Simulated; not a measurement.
Elastic constant C12 (GPa) of solids drawn from the class of silicides and borides, at two levels: PBE (PAW), and PBEsol (PAW).

```tsv
solid	PBE	PBEsol	shift (%)
AlB2-type HfB₂	65.2	66.1	+1.4
C11b MoSi₂	109	121	+11.0
AlB2-type TiB₂	67.9	70.7	+4.1
AlB2-type ZrB₂	55.9	56.8	+1.6
C11b WSi₂	114	126	+10.5
AlB2-type MgB₂	58.2	60.5	+4.0
antifluorite Mg₂Si	23.0	24.4	+6.1
```

The shifts are taken from the rounded constants in the table, so their decimals aren't significant, and the order of MoSi₂ and WSi₂ by shift shouldn't be read from them. So taken, they run from +1.4 % to +11.0 %, with a median of +4.1 %.

Over all 7 rows PBEsol is the larger in 7.

The program's runs of these crystals have no spin polarisation.

Spin–orbit coupling is left out, also for the solids with elements from indium on (AlB2-type HfB2, C11b WSi2); its size isn't shown.

Each level is taken at its own relaxed cell. The program's density-functional and Hartree–Fock values are scalar-relativistic unless marked +SOC, with PAW data made under PBE.
